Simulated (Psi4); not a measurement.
# C2H2FS− (SMILES C=C(F)[S-]): BHLYP/6-311+G(d,p)

Aim: the vertical ionisation energy of C2H2FS− at BHLYP/6-311+G**, from 2 runs. 

Program for the calculation: Psi4 1.11.

### 1 Starting point

The species is C2H2FS− (6 atoms), meant as a singlet with charge -1. As SMILES, `C=C(F)[S-]`. The coordinates come from a GFN2-xTB relaxation.

Bond lengths: C1–C2 1.339 Å, C2–F3 1.399 Å, C2–S4 1.684 Å, C1–H5 1.074 Å, C1–H6 1.079 Å. Angles: C1–C2–F3 114.8°, C1–C2–S4 129.1°, F3–C2–S4 116.1°, C2–C1–H5 120.2°, C2–C1–H6 121.5°, H5–C1–H6 118.3°.

### 2 A single-point energy at BHLYP/6-311+G(d,p)

job.in reads:

```
memory 1600 mb

molecule m {
  -1 1
  C     -0.134120     0.748510     0.017720
  C      0.106370    -0.569060    -0.000420
  F      0.607450    -1.090970     1.196540
  S     -0.110620    -1.670340    -1.255710
  H     -0.520330     1.238760    -0.856410
  H      0.051250     1.343090     0.898280
  symmetry c1
}

set puream true
set e_convergence 1e-09
set d_convergence 1e-08
set scf_type pk
set dft_radial_points 99
set dft_spherical_points 590

e_tot, wfn = energy('bhhlyp/6-311+G**', return_wfn=True)
print_variables()
```

Run with:

```
psi4 -i job.in -o job.out -n 1
```

job.out:

```text
[...]
  Running in c1 symmetry.
[...]
  Nuclear repulsion =  142.551973020014003
[...]
  Multiplicity = 1
[...]
  Nalpha       = 20
  Nbeta        = 20
[...]
    Number of basis functions: 108
[...]
   @RKS iter   1:  -575.18743500813537   -4.40770e-01   6.88023e-03 DIIS/ADIIS
[...]
   @RKS iter  12:  -575.44648300048721   -2.09184e-11   7.22400e-09 DIIS
[...]
    Orbital Energies [Eh]
    ---------------------
    Doubly Occupied:
       1A    -89.785945     2A    -25.119298     3A    -10.504792
       4A    -10.383777     5A     -8.075275     6A     -5.934159
       7A     -5.928811     8A     -5.928008     9A     -1.180107
      10A     -0.713575    11A     -0.592208    12A     -0.471638
      13A     -0.379691    14A     -0.361993    15A     -0.354058
      16A     -0.290692    17A     -0.223676    18A     -0.167934
      19A     -0.074968    20A     -0.050078
[...]
  @RKS Final Energy:  -575.44648300048721
   => Energetics <=
    Nuclear Repulsion Energy =            142.5519730200140032
    One-Electron Energy =               -1085.2356454501082226
    Two-Electron Energy =                 391.9514572929155634
    DFT Exchange-Correlation Energy =     -24.7142678633085460
    Empirical Dispersion Energy =           0.0000000000000000
    VV10 Nonlocal Energy =                  0.0000000000000000
    Total Energy =                       -575.4464830004872056
[...]
 Multipole Moments:
 ------------------------------------------------------------------------------------
     Multipole            Electronic (a.u.)      Nuclear  (a.u.)        Total (a.u.)
 ------------------------------------------------------------------------------------
 L = 1.  Multiply by 2.5417464519 to convert [e a0] to [Debye]
 Dipole X            :          1.2035026           -1.1052769            0.0982257
 Dipole Y            :         -3.5769949            4.2687690            0.6917741
 Dipole Z            :          1.5846614           -0.9090479            0.6756135
 Magnitude           :                                                    0.9719328
[...]
```

It took 12 s on 1 thread of Intel Xeon Gold 6455B (Sapphire Rapids), shared host; peak memory 0.59 GiB.

### 3 Doublet neutral C2H2FS: energy and gradient at UBHLYP/6-311+G(d,p)

c2h2fs.json reads:

```json
{
 "schema_name": "qcschema_input",
 "schema_version": 1,
 "molecule": {
  "schema_name": "qcschema_molecule",
  "schema_version": 2,
  "symbols": ["C", "C", "F", "S", "H", "H"],
  "geometry": [-0.25345007, 1.4144789, 0.03348595, 0.20101017, -1.07536755, -0.00079368, 1.14791413, -2.06163451, 2.2611329, -0.2090415, -3.15648514, -2.37294799, -0.98328119, 2.34091713, -1.61838035, 0.09684846, 2.53807226, 1.69750318],
  "molecular_charge": 0,
  "molecular_multiplicity": 2,
  "fix_symmetry": "c1",
  "fix_com": true,
  "fix_orientation": true
 },
 "driver": "gradient",
 "model": {
  "method": "bhhlyp",
  "basis": "6-311+G**"
 },
 "keywords": {
  "reference": "uks",
  "puream": true,
  "e_convergence": 1e-09,
  "d_convergence": 1e-08,
  "scf_type": "pk",
  "dft_radial_points": 99,
  "dft_spherical_points": 590,
  "maxiter": 200,
  "scf_properties": ["MULLIKEN_CHARGES", "WIBERG_LOWDIN_INDICES", "QUADRUPOLE"]
 }
}
```

Run with:

```
psi4 --qcschema c2h2fs.json -n 1 --memory 1600MB
```

stdout (excerpt; [...] marks lines left out):

```text
[...]
  Running in c1 symmetry.
[...]
  Nuclear repulsion =  142.551973082086363
[...]
  Multiplicity = 2
[...]
  Nalpha       = 20
  Nbeta        = 19
[...]
    Number of basis functions: 108
[...]
   @UKS iter   1:  -575.20099993168822   -4.54335e-01   5.56358e-03 DIIS/ADIIS
[...]
   @UKS iter  18:  -575.36085370642070   -4.70664e-11   7.70545e-09 DIIS
[...]
   @S^2 Observed:                8.075355303E-01
[...]
  @UKS Final Energy:  -575.36085370642070
   => Energetics <=
    Nuclear Repulsion Energy =            142.5519730820863629
    One-Electron Energy =               -1075.9024759043377344
    Two-Electron Energy =                 382.5611764289150187
    DFT Exchange-Correlation Energy =     -24.5715273130842959
    Empirical Dispersion Energy =           0.0000000000000000
    VV10 Nonlocal Energy =                  0.0000000000000000
    Total Energy =                       -575.3608537064206985
[...]
 Multipole Moments:
[...]
  Mulliken Charges: (a.u.)
   Center  Symbol    Alpha    Beta     Spin     Total
       1     C     3.38733  2.79918  0.58814 -0.18651
       2     C     2.88053  3.15395 -0.27342 -0.03448
       3     F     4.55094  4.55672 -0.00578 -0.10766
       4     S     8.38907  7.63514  0.75393 -0.02421
       5     H     0.39588  0.42734 -0.03146  0.17678
       6     H     0.39625  0.42767 -0.03142  0.17608
   Total alpha = 20.00000, Total beta = 19.00000, Total charge = -0.00000
  Wiberg Bond Indices using Orthogonal Lowdin Orbitals:
[...]
  -Total Gradient:
     Atom            X                  Y                   Z
    ------   -----------------  -----------------  -----------------
       1        0.003598118329    -0.015914175709     0.001847143361
       2       -0.014192499571     0.032374657109    -0.024132636869
       3        0.011781752974    -0.012682793952     0.027907068277
       4       -0.000581379557    -0.008676155135    -0.006537658060
       5       -0.000259187497     0.001712307203     0.000169604399
       6       -0.000345716407     0.003193901476     0.000754008774
[...]
```

The result, in JSON:

```text
{
 "driver": "gradient",
 "model": {
  "method": "bhhlyp",
  "basis": "6-311+G**"
 },
 "success": true,
 "return_result": [0.0035981183294699, -0.015914175708805683, 0.0018471433612236845, -0.014192499571293548, 0.0323746571089173, -0.024132636869263452, 0.011781752974139421, -0.012682793951670789, 0.027907068276564875, -0.0005813795573201153, -0.008676155135335914, -0.0065376580598781875, -0.0002591874968375374, 0.0017123072030781686, 0.00016960439891597345, -0.0003457164066501435, 0.0031939014759973655, 0.0007540087739782986],
 "properties": {
  "calcinfo_nbasis": 108,
  "calcinfo_nmo": 108,
  "calcinfo_nalpha": 20,
  "calcinfo_nbeta": 19,
  "calcinfo_natom": 6,
  "nuclear_repulsion_energy": 142.55197308208636,
  "return_energy": -575.3608537064207,
  "return_gradient": [0.0035981183294699, -0.015914175708805683, 0.0018471433612236845, -0.014192499571293548, 0.0323746571089173, -0.024132636869263452, 0.011781752974139421, -0.012682793951670789, 0.027907068276564875, -0.0005813795573201153, -0.008676155135335914, -0.0065376580598781875, -0.0002591874968375374, 0.0017123072030781686, 0.00016960439891597345, -0.0003457164066501435, 0.0031939014759973655, 0.0007540087739782986],
  "scf_one_electron_energy": -1075.9024759043377,
  "scf_two_electron_energy": 382.561176428915,
  "scf_xc_energy": -24.571527313084296,
  "scf_dipole_moment": [-0.25284776673965226, 0.9571326215996692, -0.2187554346826417],
  "scf_total_energy": -575.3608537064207,
  "scf_total_gradient": [0.0035981183294699, -0.015914175708805683, 0.0018471433612236845, -0.014192499571293548, 0.0323746571089173, -0.024132636869263452, 0.011781752974139421, -0.012682793951670789, 0.027907068276564875, -0.0005813795573201153, -0.008676155135335914, -0.0065376580598781875, -0.0002591874968375374, 0.0017123072030781686, 0.00016960439891597345, -0.0003457164066501435, 0.0031939014759973655, 0.0007540087739782986],
  "scf_iterations": 18
 }
}
```

Wall time 29 s (1 thread of Intel Xeon Gold 6455B (Sapphire Rapids), shared host); peak memory 0.59 GiB.

### 4 What came out

Level: BHLYP/6-311+G**.

```
                                                              quantity          value
                                         singlet C2H2FS−: total energy  -575.44648 Eh
                                          singlet C2H2FS−: HOMO energy       -1.36 eV
                                          singlet C2H2FS−: LUMO energy        4.37 eV
singlet C2H2FS−: HOMO–LUMO gap (to an unbound level, set by the basis)        5.73 eV
                                  doublet neutral C2H2FS: total energy  -575.36085 Eh
                                 doublet neutral C2H2FS: dipole moment         2.58 D
            doublet neutral C2H2FS: HOMO energy (highest over α and β)       -8.58 eV
             doublet neutral C2H2FS: LUMO energy (lowest over α and β)       -3.37 eV
                                          doublet neutral C2H2FS: ⟨S²⟩          0.808
                      doublet neutral C2H2FS: largest force on an atom     2.201 eV/Å
                   vertical detachment energy (to the doublet neutral)       2.330 eV
```

In words: The vertical ionisation energy comes to 2.33 eV (225 kJ/mol). −ε(HOMO) before ionisation, 1.36 eV, is 0.97 eV below this ionisation energy.
